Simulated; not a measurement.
## hcp Tl

The numbers are results of PBE (PAW), not measurements.

Settings: plane-wave cutoff 500 eV, 16×10×1 k mesh (along the axes of the cell as run), Fermi–Dirac smearing 0.1 eV, scalar-relativistic PAW data made under PBE.

Cell: relaxed at this level.

- surface energy of the (10-10) face: 0.38 J/m²
- work function of the (10-10) face: 3.48 eV

The slab of 8 atoms is relaxed and unreconstructed. The (10-10) face has two possible terminations; both values are for the one with the wide interlayer spacing outermost, which cuts more nearest-neighbour bonds than the one with the narrow spacing outermost and is usually the less stable.

Spin–orbit coupling is not included; it can shift volumes and moduli of such heavy elements.
